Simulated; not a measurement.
We consider SnS (Pnma, No. 62), described by r²SCAN (PAW).

Numerical settings: plane-wave cutoff 560 eV, 8×8×4 k mesh (along the axes of the cell as run), Fermi–Dirac smearing 0.01 eV, scalar-relativistic PAW data made under PBE.

Energies at three volumes about the minimum:

| V (Å³/atom) | E − E_lowest (meV/atom) |
|---|---|
| 25.016 | 0.79 |
| 25.526 | 0.00 |
| 26.037 | 0.66 |

Fit a parabola by hand: where is the minimum, and what is the bulk modulus?

Slopes: (0.00 − 0.79)/(25.526 − 25.016) = -1.549 and (0.66 − 0.00)/(26.037 − 25.526) = 1.292 meV/Å³. Curvature E″ = 2 × (1.292 − (-1.549))/(26.037 − 25.016) = 5.565 meV/Å⁶. From the middle of the first interval, the slope vanishes at V0 = 25.2710 − (-1.549)/5.565 = 25.549 Å³/atom. B = V0 E″ = 25.549 × 5.565 meV/Å³ × 0.1602 GPa per meV/Å³ = 22.8 GPa. The full Birch–Murnaghan fit to all volumes gives V0 = 25.530 Å³/atom and B0 = 22.5 GPa.

Shape and atoms are relaxed at each volume.

Note: for a layered or molecular solid the relaxed cell lies over 5 % above the published volume, where the minimum can be shallow; the cell comes from a level without a dispersion term, which matters for the spacing of layers, chains or molecules; the relaxation could not lower the start's symmetry, so the cell can be a saddle point above a distorted one; the volume lies 5 % above that of the published cell; the bulk modulus comes from volumes at which shape and atoms were relaxed.

The program is an electronic-structure code.
